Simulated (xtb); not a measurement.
xtb input (GFN2-xTB):

```bash
xtb mol.xyz --gfn 2 --ohess tight --chrg -1 --uhf 1
```
mol.xyz:
```
4

N     -0.02037995    -0.02988252     0.25292469
H     -0.61326371    -0.76134695    -0.08709070
H     -0.34185153     0.88114741    -0.10213552
H      0.95054717    -0.15915477    -0.08340818
```

The ammonia radical anion does not stay intact in this optimisation: one N–H bond breaks, and the departing hydrogen carries a charge of −0.58 e. The energies and thermochemistry below belong to the resulting loose [H₂N···H]⁻ complex.

End of the output:

```
    mode    ω/cm⁻¹     T·S(HO)/kcal·mol⁻¹    T·S(FR)/kcal·mol⁻¹   T·S(vib)
   ------------------------------------------------------------------------
   ------------------------------------------------------------------------

   temp. (K)  partition function   enthalpy   heat capacity  entropy
                                   cal/mol     cal/K/mol   cal/K/mol   J/K/mol
 298.15  VIB   1.47                  484.917      3.925      2.390
         ROT   621.                  888.752      2.981     15.762
         INT   912.                 1373.670      6.906     18.152
         TR   0.680E+26             1481.254      4.968     34.426
         TOT                        2854.9235    11.8737    52.5776   219.9847

       T/K    H(0)-H(T)+PV         H(T)/Eh          T*S/Eh         G(T)/Eh
   ------------------------------------------------------------------------
    298.15    0.454961E-02    0.266574E-01    0.249813E-01    0.167604E-02
   ------------------------------------------------------------------------

         :::::::::::::::::::::::::::::::::::::::::::::::::::::
         ::                  THERMODYNAMIC                  ::
         :::::::::::::::::::::::::::::::::::::::::::::::::::::
         :: total free energy          -4.475344965720 Eh   ::
         ::.................................................::
         :: total energy               -4.477021001687 Eh   ::
         :: zero point energy           0.022107744078 Eh   ::
         :: G(RRHO) w/o ZPVE           -0.020431708111 Eh   ::
         :: G(RRHO) contrib.            0.001676035966 Eh   ::
         :::::::::::::::::::::::::::::::::::::::::::::::::::::

optimized geometry written to: xtbopt.xyz

           -------------------------------------------------
          | TOTAL ENERGY               -4.477021001687 Eh   |
          | TOTAL ENTHALPY             -4.450363647474 Eh   |
Note: The following floating-point exceptions are signalling: IEEE_UNDERFLOW_FLAG IEEE_DENORMAL
normal termination of xtb
          | TOTAL FREE ENERGY          -4.475344965720 Eh   |
          | GRADIENT NORM               0.000032874208 Eh/α |
          | HOMO-LUMO GAP              11.628191794735 eV   |
           -------------------------------------------------

------------------------------------------------------------------------
------------------------------------------------------------------------
 total:
 SCF:
 ANC optimizer:
 analytical hessian:
```
